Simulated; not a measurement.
We consider CsCl-type TlCl, described by r²SCAN (plane waves, PAW).

Numerical settings: plane-wave cutoff 600 eV, 6×6×6 k mesh, scalar-relativistic PAW data made under PBE.

The cell has the measured lattice: a = 3.842 Å, b = 3.842 Å, c = 3.842 Å, α = 90.00°, β = 90.00°, γ = 90.00°.

### Question
Give the computed Poisson ratio, Young modulus, Voigt–Reuss–Hill shear modulus (Hill average), elastic constant C12, elastic constant C11 and elastic constant C44.

### Answer

* **Poisson ratio**: 0.324
* **Young modulus**: 29.3 GPa
* **Voigt–Reuss–Hill shear modulus (Hill average)**: 11.1 GPa
* **elastic constant C12**: 18.2 GPa
* **elastic constant C11**: 46.9 GPa
* **elastic constant C44**: 9.32 GPa

Note: the cell isn't this level's own, so it is under some stress, which shifts stiffness and frequencies.

Elastic constants are with the ions relaxed.

Spin–orbit coupling is not included; it can shift volumes and moduli of such heavy elements.

Computed values are for the static lattice.

The result took roughly 70 core-seconds.
